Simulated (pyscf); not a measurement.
**Addition across a multiple bond or ene-type step: HC≡CH + Br–Br -> Br–CH=CH–Br**

Gas phase, singlet surface, charge 0. Bonds broken: Br5–Br6. Bonds formed: C1–Br5, C2–Br6. Single points on ωB97X-D3(BJ)/def2-SVP structures (PySCF, gas phase). Correlated levels are frozen-core, on RHF or UHF. ΔMP2 is the change of the MP2 total energy from the triple- to the quadruple-zeta basis.

Transition state (Å):

```xyz
6

C     -0.2118    -0.6525     0.3338
C     -1.2528     0.0270     0.2234
H      0.4531    -1.3310     0.8478
H     -2.2130     0.4491     0.4885
Br     1.2712    -0.3897    -1.7289
Br    -1.0005     1.0677    -1.9227
```

One imaginary mode, 1344i cm⁻¹; descent along it reached the two sides named.

```json
[
 {"bond": "Br5–Br6", "change": "breaks", "reactant side (Å)": "2.286", "saddle": "2.7", "product side": "3.5"},
 {"bond": "C1–Br5", "change": "forms", "reactant side (Å)": "3.7", "saddle": "2.554", "product side": "1.867"},
 {"bond": "C2–Br6", "change": "forms", "reactant side (Å)": "3.7", "saddle": "2.398", "product side": "1.867"}
]
```

The saddle leads to the cis isomer of Br–CH=CH–Br, but the reaction energies, reverse barriers, ΔH and ΔG below are taken to the separate trans isomer.

Electronic energies relative to the separated reactants (kJ/mol):

| level | barrier | reaction energy | reverse barrier |
|---|---|---|---|
| ωB97X-D3(BJ)/def2-TZVP | 264.7 | -186.3 | 451.0 |
| B3LYP-D3(BJ)/def2-TZVP | 213.6 | -172.9 | 386.6 |
| PBE0-D3(BJ)/def2-TZVP | 222.8 | -200.2 | 423.0 |
| M06-2X/def2-TZVP | 260.0 | -173.0 | 433.0 |
| ωB97M-D3(BJ)/def2-TZVP | 262.3 | -172.8 | 435.1 |
| HF/def2-TZVP | 379.6 | -146.5 | 526.1 |
| MP2/def2-QZVPP | 233.1 | -184.1 | 417.2 |
| CCSD/def2-TZVPP | 275.5 | -175.0 | 450.5 |
| CCSD(T)/def2-TZVPP | 240.0 | -179.3 | 419.3 |
| CCSD(T)/def2-TZVPP + ΔMP2(QZVPP) | 242.3 | -173.5 | 415.8 |

With CCSD(T)/def2-TZVPP + ΔMP2(QZVPP) energies and thermal terms (ideal gas, 1 atm, RRHO with modes under 100 cm⁻¹ raised to 100, one conformer, R ln 2 for rigid chiral ones), in kJ/mol:

```json
[
 {"T (K)": "298", "ΔH‡": "239.0", "ΔG‡": "272.8", "ΔH": "-164.9", "ΔG": "-125.7"},
 {"T (K)": "600", "ΔH‡": "239.1", "ΔG‡": "307.1", "ΔH": "-166.1", "ΔG": "-85.3"},
 {"T (K)": "900", "ΔH‡": "239.5", "ΔG‡": "341.0", "ΔH": "-165.2", "ΔG": "-45.0"},
 {"T (K)": "1200", "ΔH‡": "239.9", "ΔG‡": "374.8", "ΔH": "-163.4", "ΔG": "-5.1"}
]
```

From the product side, Br• + •HC=CH–Br lies, by one bond made or cut, 95.9 kJ/mol under this saddle at ωB97M-D3(BJ). The same reactants have a lower exit, to Br• + Br• + HC≡CH (no saddle counted: cutting one bond costs +197.6 kJ/mol at ωB97M-D3(BJ), against +262.3 kJ/mol here). One saddle was located; it need not be the lowest between these sides. A restricted solution here is unstable towards spin polarisation, so biradical character is likely and single-reference numbers are less safe. The CCSD(T) − MP2 part came from the unnamed code, without density fitting, on the same reference. The frozen core leaves the outer d or s,p core shells of the metals and heavy elements correlated in the MP2 and CC values, and def2-TZVPP describes them poorly, which can shift differences by a few kcal/mol. Elements up to Kr have no core potential and no relativistic terms here.
